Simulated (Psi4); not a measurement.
# P2H2 (phosphanylidenephosphane): r2SCAN/may-cc-pVTZ (sweep point 7)

What is the vertical ionisation energy of P2H2 (phosphanylidenephosphane) at r2SCAN/may-cc-pVTZ (sweep point 7)? Input form: a Python script.

The results are computed with Psi4 1.11.

## (1) Starting point

P2H2: 4 atoms, total charge 0, spin state singlet. As SMILES, `[H]/P=P/[H]`. The coordinates come from a GFN2-xTB relaxation.

Bond lengths: P1–P2 2.016 Å, P1–H3 1.403 Å, P2–H4 1.403 Å. Angles: P1–P2–H4 94.8°, P2–P1–H3 94.8°.

## (2) The energy at r2SCAN/may-cc-pVTZ (sweep point 7)

h2p2.py

```python
import psi4

psi4.set_memory(1600000000)
psi4.set_num_threads(1)
psi4.set_output_file('psi4.out', False)

m = psi4.geometry("""
0 1
P     -0.024370    -1.003630     0.088350
P      0.024420     1.003540    -0.088260
H      1.037260    -1.067570     1.003320
H     -1.037310     1.067660    -1.003410
symmetry c1
""")

psi4.set_options({
    'basis': 'may-cc-pVTZ',
    'puream': True,
    'scf_type': 'pk',
    'dft_radial_points': 99,
    'dft_spherical_points': 590,
})

E = psi4.energy("r2scan")
print(f'total energy {E:.8f} hartree = {E * 27.211386:.5f} eV')
for k, v in sorted(psi4.core.scalar_variables().items()):
    print(f'{k:45s} {v:18.10f}')
```

Run with:

```
$ python h2p2.py
```

psi4.out:

```text
[...]
  Running in c1 symmetry.
[...]
  Nuclear repulsion =   76.759456495580409
[...]
  Multiplicity = 1
[...]
  Nalpha       = 16
  Nbeta        = 16
[...]
    Number of basis functions: 104
[...]
   @RKS iter   1:  -683.76665614283434   -1.85411e-01   4.13785e-03 ADIIS/DIIS
[...]
   @RKS iter   8:  -683.85376546207124   -5.14925e-08   2.25497e-07 DIIS
[...]
    Orbital Energies [Eh]
    ---------------------
    Doubly Occupied:
       1A    -76.794330     2A    -76.794314     3A     -6.490400
       4A     -6.490199     5A     -4.636204     6A     -4.636107
       7A     -4.633697     8A     -4.633267     9A     -4.630816
      10A     -4.630223    11A     -0.661599    12A     -0.519146
      13A     -0.340581    14A     -0.338732    15A     -0.265171
      16A     -0.241239
[...]
  @RKS Final Energy:  -683.85376546207124
   => Energetics <=
    Nuclear Repulsion Energy =             76.7594564955804088
    One-Electron Energy =               -1097.8082635597113494
    Two-Electron Energy =                 384.3233005502848982
    DFT Exchange-Correlation Energy =     -47.1282589482251240
    Empirical Dispersion Energy =           0.0000000000000000
    VV10 Nonlocal Energy =                  0.0000000000000000
    Total Energy =                       -683.8537654620712374
[...]
 Multipole Moments:
 ------------------------------------------------------------------------------------
     Multipole            Electronic (a.u.)      Nuclear  (a.u.)        Total (a.u.)
 ------------------------------------------------------------------------------------
 L = 1.  Multiply by 2.5417464519 to convert [e a0] to [Debye]
 Dipole X            :          0.0001449           -0.0000937            0.0000513
 Dipole Y            :         -0.0001955            0.0001686           -0.0000269
 Dipole Z            :          0.0002161           -0.0001686            0.0000474
 Magnitude           :                                                    0.0000748
[...]
```

The script printed:

```text
total energy -683.85376546 hartree = -18608.60878 eV
CURRENT ENERGY                                   -683.8537654621
CURRENT REFERENCE ENERGY                         -683.8537654621
DD SOLVATION ENERGY                                 0.0000000000
DFT FUNCTIONAL TOTAL ENERGY                      -683.8537654621
DFT TOTAL ENERGY                                 -683.8537654621
DFT VV10 ENERGY                                     0.0000000000
DFT XC ENERGY                                     -47.1282589482
GRID ELECTRONS ALPHA                               16.0000001092
GRID ELECTRONS BETA                                16.0000001092
GRID ELECTRONS TOTAL                               32.0000002185
NUCLEAR REPULSION ENERGY                           76.7594564956
ONE-ELECTRON ENERGY                             -1097.8082635597
PCM POLARIZATION ENERGY                             0.0000000000
PE ENERGY                                           0.0000000000
SCF ITERATION ENERGY                             -683.8537654621
SCF ITERATIONS                                      8.0000000000
SCF TOTAL ENERGY                                 -683.8537654621
TWO-ELECTRON ENERGY                               384.3233005503
XC GRID RADIAL POINTS                              99.0000000000
XC GRID SPHERICAL POINTS                          590.0000000000
XC GRID TOTAL POINTS                           227263.0000000000
```

It took 17 s on 1 thread of Intel Xeon 6975P-C (Granite Rapids), shared host; peak memory 0.86 GiB.

## (3) The doublet cation

calc.py

```python
import psi4

psi4.set_memory('1600 MB')
psi4.set_num_threads(1)
psi4.core.set_output_file('output.dat', False)

mol = psi4.geometry("""
1 2
P     -0.024370    -1.003630     0.088350
P      0.024420     1.003540    -0.088260
H      1.037260    -1.067570     1.003320
H     -1.037310     1.067660    -1.003410
units angstrom
symmetry c1
""")

psi4.set_options({
    'basis': 'may-cc-pVTZ',
    'reference': 'uks',
    'puream': True,
    'scf_type': 'pk',
    'dft_radial_points': 99,
    'dft_spherical_points': 590,
    'maxiter': 150,
})

e, wfn = psi4.energy("r2scan", return_wfn=True)
print('E =', round(e, 9))
```

Run with:

```
$ python calc.py
```

output.dat:

```text
[...]
  Running in c1 symmetry.
[...]
  Nuclear repulsion =   76.759456495580409
[...]
  Multiplicity = 2
[...]
  Nalpha       = 16
  Nbeta        = 15
[...]
    Number of basis functions: 104
[...]
   @UKS iter   1:  -683.45923951652833    1.22005e-01   3.13800e-03 ADIIS/DIIS
[...]
   @UKS iter   9:  -683.50073849203693   -2.71143e-08   4.15727e-07 DIIS
[...]
   @S^2 Observed:                7.624424900E-01
[...]
    Orbital Energies [Eh]
    ---------------------
    Alpha Occupied:
       1A    -77.082890     2A    -77.082871     3A     -6.775030
       4A     -6.774834     5A     -4.922025     6A     -4.921171
       7A     -4.919576     8A     -4.919481     9A     -4.916128
      10A     -4.915965    11A     -0.926470    12A     -0.783726
      13A     -0.610620    14A     -0.591668    15A     -0.526274
      16A     -0.510887
    Alpha Virtual:
      17A     -0.385628    18A     -0.243975    19A     -0.224572
      20A     -0.181413    21A     -0.132597    22A     -0.087805
      23A     -0.085003    24A     -0.076971    25A     -0.071893
[...]
  @UKS Final Energy:  -683.50073849203693
   => Energetics <=
    Nuclear Repulsion Energy =             76.7594564955804088
    One-Electron Energy =               -1089.0469287423306923
    Two-Electron Energy =                 375.6204766029480879
    DFT Exchange-Correlation Energy =     -46.8337428482346425
    Empirical Dispersion Energy =           0.0000000000000000
    VV10 Nonlocal Energy =                  0.0000000000000000
    Total Energy =                       -683.5007384920369304
[...]
 Multipole Moments:
 ------------------------------------------------------------------------------------
     Multipole            Electronic (a.u.)      Nuclear  (a.u.)        Total (a.u.)
 ------------------------------------------------------------------------------------
 L = 1.  Multiply by 2.5417464519 to convert [e a0] to [Debye]
 Dipole X            :          0.0000712           -0.0000937           -0.0000224
 Dipole Y            :         -0.0000897            0.0001686            0.0000790
 Dipole Z            :          0.0000888           -0.0001686           -0.0000798
 Magnitude           :                                                    0.0001145
[...]
```

On the terminal:

```text
E = -683.500738492
```

Run time: 25 s. Hardware: 1 thread of Intel Xeon 6975P-C (Granite Rapids), shared host; peak memory 0.86 GiB.

## (4) Outcome

At r2SCAN/may-cc-pVTZ (sweep point 7):

| quantity | value |
| --- | --- |
| singlet P2H2: total energy | -683.85377 Eh |
| singlet P2H2: dipole moment | 0.00 D |
| singlet P2H2: HOMO energy | -6.56 eV |
| singlet P2H2: LUMO energy | -3.69 eV |
| singlet P2H2: HOMO–LUMO gap | 2.87 eV |
| doublet cation: total energy | -683.50074 Eh |
| doublet cation: HOMO energy (highest over α and β) | -13.78 eV |
| doublet cation: LUMO energy (lowest over α and β) | -12.58 eV |
| doublet cation: ⟨S²⟩ | 0.762 |
| vertical ionisation energy (to the doublet cation) | 9.606 eV |

**Reading.** The vertical ionisation energy comes to 9.61 eV (222 kcal/mol). −ε(HOMO) before ionisation, 6.56 eV, is 3.04 eV below this ionisation energy.
